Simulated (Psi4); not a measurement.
**C3H2O− (SMILES [O-][C]1C=C1): UM06-L/aug-cc-pVDZ**

What is the vertical ionisation energy of C3H2O− at UM06-L/aug-cc-pVDZ? 

The calculation is run with Psi4 1.11.

### Step 1. The molecule

C3H2O−: 6 atoms, total charge -1, spin state doublet. As SMILES, `[O-][C]1C=C1`. The shape is that of a GFN2-xTB optimisation.

Bond lengths: O1–C2 1.238 Å, C2–C3 1.412 Å, C2–C4 1.410 Å, C3–C4 1.485 Å, C3–H5 1.094 Å, C4–H6 1.093 Å. Angles: O1–C2–C3 148.2°, O1–C2–C4 148.2°, C3–C2–C4 63.5°, C2–C3–C4 58.2°, C2–C4–C3 58.3°, C2–C3–H5 130.6°, C4–C3–H5 131.6°, C2–C4–H6 130.9°, C3–C4–H6 131.9°.

### Step 2. Energy and forces at UM06-L/aug-cc-pVDZ

Contents of calc.in:

```
memory 1600 MB

molecule geom {
  -1 2
  O
  C 1 r2
  C 2 r3 1 a3
  C 2 r4 1 a4 3 d4
  H 3 r5 2 a5 1 d5
  H 4 r6 2 a6 1 d6

  r2 = 1.237894
  r3 = 1.412007
  a3 = 148.23906
  r4 = 1.410311
  a4 = 148.22219
  d4 = 177.15141
  r5 = 1.093809
  a5 = 130.58358
  d5 = -61.82252
  r6 = 1.093363
  a6 = 130.94323
  d6 = 61.51099
  symmetry c1
  no_reorient
  no_com
}

set {
  reference            uks
  puream               true
  e_convergence        1e-09
  d_convergence        1e-08
  scf_type             pk
  dft_radial_points    99
  dft_spherical_points 590
  maxiter              200
}

E, wfn = gradient("m06-l/aug-cc-pVDZ", return_wfn=True)
```

The run is started by

```console
$ psi4 -i calc.in -o calc.out -n 1
```

calc.out (excerpt; [...] marks lines left out):

```text
[...]
  Running in c1 symmetry.
[...]
  Nuclear repulsion =   94.329188623834028
[...]
  Multiplicity = 2
[...]
  Nalpha       = 15
  Nbeta        = 14
[...]
    Number of basis functions: 110
[...]
   @UKS iter   1:  -190.15259692413088   -8.77617e-02   8.27988e-03 DIIS/ADIIS
[...]
   @UKS iter  16:  -190.64287588395953   -7.33280e-12   3.98190e-09 DIIS
[...]
   @S^2 Observed:                7.627670605E-01
[...]
    Orbital Energies [Eh]
    ---------------------
    Alpha Occupied:
       1A    -18.740719     2A     -9.919188     3A     -9.848224
       4A     -9.848046     5A     -0.774878     6A     -0.613339
       7A     -0.337300     8A     -0.287552     9A     -0.214452
      10A     -0.160667    11A     -0.150730    12A     -0.087245
      13A     -0.037970    14A      0.006555    15A      0.085413
    Alpha Virtual:
      16A      0.117010    17A      0.121670    18A      0.162265
      19A      0.184424    20A      0.194283    21A      0.206705
      22A      0.220930    23A      0.232742    24A      0.234100
      25A      0.242445    26A      0.242542    27A      0.258639
[...]
  @UKS Final Energy:  -190.64287588395953
   => Energetics <=
    Nuclear Repulsion Energy =             94.3291886238340282
    One-Electron Energy =                -451.3506081971962089
    Two-Electron Energy =                 192.1423399890138626
    DFT Exchange-Correlation Energy =     -25.7637962996111796
    Empirical Dispersion Energy =           0.0000000000000000
    VV10 Nonlocal Energy =                  0.0000000000000000
    Total Energy =                       -190.6428758839595332
[...]
 Multipole Moments:
 ------------------------------------------------------------------------------------
     Multipole            Electronic (a.u.)      Nuclear  (a.u.)        Total (a.u.)
 ------------------------------------------------------------------------------------
 L = 1.  Multiply by 2.5417464519 to convert [e a0] to [Debye]
 Dipole X            :          0.7012822           -1.2651653           -0.5638832
 Dipole Y            :         -0.0148458            0.0347764            0.0199306
 Dipole Z            :         -2.3681615            2.5683844            0.2002229
 Magnitude           :                                                    0.5987075
[...]
  -Total Gradient:
     Atom            X                  Y                   Z
    ------   -----------------  -----------------  -----------------
       1        0.006103328264    -0.000062703363     0.004098935636
       2       -0.012606373244     0.000346797163     0.012515851595
       3       -0.000155638535     0.002562052538    -0.005767159067
       4       -0.000367711032    -0.002617045700    -0.006115611917
       5        0.003614098295     0.004456674289    -0.002365313141
       6        0.003424671313    -0.004686771053    -0.002378368553
[...]
```

Run time: 88 s. Hardware: 1 thread of Intel Xeon Platinum 8488C (Sapphire Rapids), shared host; peak memory 0.55 GiB.

### Step 3. Singlet neutral C3H2O: a single-point energy at M06-L/aug-cc-pVDZ

Contents of c3h2o.py:

```python
import psi4

psi4.set_memory(1600000000)
psi4.set_num_threads(1)
psi4.core.set_output_file('psi4.out', False)

molecule = psi4.geometry("""
O      0.414620    -1.583530     1.109650
C      0.070660    -0.676800     0.340290
C      0.291900     0.022300    -0.866390
C     -0.838520     0.357820     0.037090
H      1.152460     0.608270    -1.201790
H     -1.091120     1.271950     0.581150
symmetry c1
""")

psi4.set_options({
    'basis': 'aug-cc-pVDZ',
    'reference': 'rks',
    'puream': True,
    'e_convergence': 1e-09,
    'd_convergence': 1e-08,
    'scf_type': 'pk',
    'dft_radial_points': 99,
    'dft_spherical_points': 590,
})

E, wfn = psi4.energy('M06-L', return_wfn=True)
psi4.oeprop(wfn, 'MULLIKEN_CHARGES', 'DIPOLE', 'LOWDIN_CHARGES', title='M06-L')
print(f'M06-L energy: {E:.10f} Eh')
```

The run is started by

```console
$ python c3h2o.py
```

psi4.out (excerpt; [...] marks lines left out):

```text
[...]
  Running in c1 symmetry.
[...]
  Nuclear repulsion =   94.329176077235644
[...]
  Multiplicity = 1
[...]
  Nalpha       = 14
  Nbeta        = 14
[...]
    Number of basis functions: 110
[...]
   @RKS iter   1:  -190.34002451899175   -2.75190e-01   6.46220e-03 ADIIS/DIIS
[...]
   @RKS iter  13:  -190.61391664741487   -5.58487e-11   6.41323e-09 DIIS
[...]
  @RKS Final Energy:  -190.61391664741487
   => Energetics <=
    Nuclear Repulsion Energy =             94.3291760772356440
    One-Electron Energy =                -444.2568457231961929
    Two-Electron Energy =                 184.7751812805715304
    DFT Exchange-Correlation Energy =     -25.4614282820258317
    Empirical Dispersion Energy =           0.0000000000000000
    VV10 Nonlocal Energy =                  0.0000000000000000
    Total Energy =                       -190.6139166474148681
[...]
 Multipole Moments:
 ------------------------------------------------------------------------------------
     Multipole            Electronic (a.u.)      Nuclear  (a.u.)        Total (a.u.)
 ------------------------------------------------------------------------------------
 L = 1.  Multiply by 2.5417464519 to convert [e a0] to [Debye]
 Dipole X            :         -0.1610500            0.0253159           -0.1357341
 Dipole Y            :         -1.3720864            2.6945073            1.3224209
 Dipole Z            :          0.3093835           -0.9682148           -0.6588313
 Magnitude           :                                                    1.4836710
[...]
  Mulliken Charges: (a.u.)
   Center  Symbol    Alpha    Beta     Spin     Total
       1     O     4.22219  4.22219  0.00000 -0.44439
       2     C     2.86446  2.86446  0.00000  0.27108
       3     C     2.84486  2.84486  0.00000  0.31029
       4     C     2.84202  2.84202  0.00000  0.31596
       5     H     0.61287  0.61287  0.00000 -0.22574
       6     H     0.61360  0.61360  0.00000 -0.22720
   Total alpha = 14.00000, Total beta = 14.00000, Total charge = -0.00000
  Lowdin Charges: (a.u.)
   Center  Symbol    Alpha    Beta     Spin     Total
[...]
```

On the terminal:

```text
M06-L energy: -190.6139166474 Eh
```

Wall time 44 s (1 thread of Intel Xeon Platinum 8488C (Sapphire Rapids), shared host); peak memory 0.54 GiB.

### Step 4. Summary of results

At UM06-L/aug-cc-pVDZ:

| quantity | value |
| --- | --- |
| doublet C3H2O−: total energy | -190.64288 Eh |
| doublet C3H2O−: HOMO energy (highest over α and β) | 2.32 eV |
| doublet C3H2O−: LUMO energy (lowest over α and β) | 3.18 eV |
| doublet C3H2O−: ⟨S²⟩ | 0.763 |
| doublet C3H2O−: largest force on an atom | 0.914 eV/Å |
| singlet neutral C3H2O: total energy | -190.61392 Eh |
| singlet neutral C3H2O: dipole moment | 3.77 D |
| singlet neutral C3H2O: HOMO energy | -6.23 eV |
| singlet neutral C3H2O: LUMO energy | -3.87 eV |
| singlet neutral C3H2O: HOMO–LUMO gap | 2.36 eV |
| vertical detachment energy (to the singlet neutral) | 0.788 eV |

**Reading.** Removing an electron at fixed nuclei costs 0.79 eV (18.2 kcal/mol). The largest force (doublet C3H2O−) is 0.91 eV/Å: the shape isn't a stationary point for this species at this level. Only the singlet of the ionised species was computed; a triplet could lie lower. The HOMO (doublet C3H2O−) lies at positive energy, 2.32 eV, as semi-local functionals often give for anions; only total energies tell whether the electron is bound. Mulliken charges (singlet neutral C3H2O) run from -0.44 on O1 to +0.32 on C4; in a basis this large or diffuse they mean little.
